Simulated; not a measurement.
Elastic constant C44 (GPa) of solids drawn from the class of oxides, at two levels: PBE (plane waves, PAW), and LDA (PAW).

```tsv
solid	PBE	LDA	shift (%)
rock-salt BaO	35.6	33.9	-4.8
corundum (α-Al2O3)	131	152	+16.0
rock-salt SrO	54.4	56.0	+2.9
cubic perovskite BaZrO3	83.5	88.0	+5.4
cubic perovskite KTaO3	98.3	101	+2.7
rutile SnO2	84.6	94.4	+11.6
rock-salt MgO	141	153	+8.5
anatase TiO2 (metastable phase)	48.1	47.0	-2.3
rutile TiO2	115	125	+8.7
A-type hexagonal La2O3	55.9	70.2	+26
```

The shifts run from -4.8 % to +26 %, with a median of +6.9 %.

Over all 10 rows LDA is the larger in 8.

The program's runs of these crystals have no spin polarisation.

Spin–orbit coupling is left out, also for the solids with elements from indium on (rock-salt BaO, cubic perovskite BaZrO3, cubic perovskite KTaO3, rutile SnO2, A-type hexagonal La2O3); its size isn't shown.

Each level is taken at its own relaxed cell. The program's density-functional and Hartree–Fock values are scalar-relativistic unless marked +SOC, with PAW data made under PBE.

The program is an electronic-structure code.
